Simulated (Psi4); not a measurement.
# [NH4]+ (ammonium), step by step, part 3 of 3

Psi4 1.11. The steps go on from the part before.

**5. The energy at PBE0-D4/cc-pVDZ (density fitting) (run 4)**

h4n.py reads:

```python
import psi4

psi4.set_memory(1600000000)
psi4.set_num_threads(1)
psi4.set_output_file('h4n.out', False)

mol = psi4.geometry("""
1 1
N     -0.000046     0.000045     0.000019
H      0.126343    -0.788333     0.790787
H     -0.947654     0.411629     0.441531
H      0.492337    -0.609470    -0.805650
H      0.329746     0.985679    -0.426944
symmetry c1
""")

psi4.set_options(dict(reference='rks'))

e, wfn = psi4.energy("pbe0-d4/cc-pVDZ", molecule=mol, return_wfn=True)
print(f'total energy {e:.8f} hartree = {e * 27.211386:.5f} eV')
for k, v in sorted(psi4.core.scalar_variables().items()):
    print(f'{k:45s} {v:18.10f}')
```

Launch:

```
$ python h4n.py
```

h4n.out, shortened:

```text
[...]
  Running in c1 symmetry.
[...]
  Nuclear repulsion =   14.960301273537997
[...]
  Multiplicity = 1
[...]
  Nalpha       = 5
  Nbeta        = 5
[...]
    Number of basis functions: 34
[...]
   @DF-RKS iter   1:   -56.65301817390402    7.03204e-02   1.27336e-02 ADIIS/DIIS
[...]
   @DF-RKS iter   6:   -56.73357273072143   -6.75240e-09   2.03668e-07 DIIS
[...]
    Orbital Energies [Eh]
    ---------------------
    Doubly Occupied:
       1A    -14.764877     2A     -1.212816     3A     -0.834309
       4A     -0.834289     5A     -0.662757
[...]
  @DF-RKS Final Energy:   -56.73357273072143
   => Energetics <=
    Nuclear Repulsion Energy =             14.9603012735379970
    One-Electron Energy =                -102.4819325520278284
    Two-Electron Energy =                  36.7948956638147706
    DFT Exchange-Correlation Energy =      -6.0065134618881331
    Empirical Dispersion Energy =          -0.0003236541582396
    VV10 Nonlocal Energy =                  0.0000000000000000
    Total Energy =                        -56.7335727307214341
[...]
```

On the terminal:

```text
total energy -56.73357273 hartree = -1543.79915 eV
CURRENT ENERGY                                    -56.7335727307
CURRENT REFERENCE ENERGY                          -56.7335727307
DD SOLVATION ENERGY                                 0.0000000000
DFT FUNCTIONAL TOTAL ENERGY                       -56.7332490766
DFT TOTAL ENERGY                                  -56.7335727307
DFT VV10 ENERGY                                     0.0000000000
DFT XC ENERGY                                      -6.0065134619
DISPERSION CORRECTION ENERGY                       -0.0003236542
GRID ELECTRONS ALPHA                                4.9999994411
GRID ELECTRONS BETA                                 4.9999994411
GRID ELECTRONS TOTAL                                9.9999988821
NUCLEAR REPULSION ENERGY                           14.9603012735
ONE-ELECTRON ENERGY                              -102.4819325520
PBE0-D4(BJ,EEQ)ATM DISPERSION CORRECTION ENERGY      -0.0003236542
PCM POLARIZATION ENERGY                             0.0000000000
PE ENERGY                                           0.0000000000
SCF ITERATION ENERGY                              -56.7335727307
SCF ITERATIONS                                      6.0000000000
SCF TOTAL ENERGY                                  -56.7335727307
TWO-ELECTRON ENERGY                                36.7948956638
XC GRID RADIAL POINTS                              75.0000000000
XC GRID SPHERICAL POINTS                          302.0000000000
XC GRID TOTAL POINTS                           109816.0000000000
```

It took 4.2 s on 1 thread of Intel Xeon 6975P-C (Granite Rapids), shared host; peak memory 0.36 GiB.

**6. Results**

The summary covers parts 1 to 3.

```
                                                                 quantity         value
                          run 1, PBE0-D4/cc-pVDZ: total energy at the end  -56.83315 Eh
                                      run 1, PBE0-D4/cc-pVDZ: HOMO energy     -22.68 eV
                                      run 1, PBE0-D4/cc-pVDZ: LUMO energy      -5.54 eV
                                    run 1, PBE0-D4/cc-pVDZ: HOMO–LUMO gap      17.14 eV
                                run 1, PBE0-D4/cc-pVDZ: dispersion energy  -0.83 kJ/mol
                                     doublet [NH4]2+, run 2: total energy  -55.86038 Eh
               doublet [NH4]2+, run 2: HOMO energy (highest over α and β)     -33.87 eV
                doublet [NH4]2+, run 2: LUMO energy (lowest over α and β)     -30.10 eV
                                doublet [NH4]2+, run 2: dispersion energy  -0.52 kJ/mol
                                             doublet [NH4]2+, run 2: ⟨S²⟩         0.753
                          doublet [NH4]2+, run 3: total energy at the end  -55.95067 Eh
               doublet [NH4]2+, run 3: HOMO energy (highest over α and β)     -30.92 eV
                doublet [NH4]2+, run 3: LUMO energy (lowest over α and β)     -24.50 eV
                                doublet [NH4]2+, run 3: dispersion energy  -0.53 kJ/mol
                                             doublet [NH4]2+, run 3: ⟨S²⟩         0.752
                                     run 4, PBE0-D4/cc-pVDZ: total energy  -56.73357 Eh
                                      run 4, PBE0-D4/cc-pVDZ: HOMO energy     -18.03 eV
                                      run 4, PBE0-D4/cc-pVDZ: LUMO energy      -7.01 eV
                                    run 4, PBE0-D4/cc-pVDZ: HOMO–LUMO gap      11.03 eV
                                run 4, PBE0-D4/cc-pVDZ: dispersion energy  -0.85 kJ/mol
adiabatic ionisation energy (to the doublet dication, no zero-point term)     24.014 eV
```

What this shows: The adiabatic ionisation energy (to the doublet dication, no zero-point term) is 24.01 eV (554 kcal/mol). The optimisation (run 1, PBE0-D4/cc-pVDZ) took 2 steps and changed the energy by -0.002 eV. The optimisation (doublet [NH4]2+, run 3) took 32 steps and changed the energy by -2.457 eV.
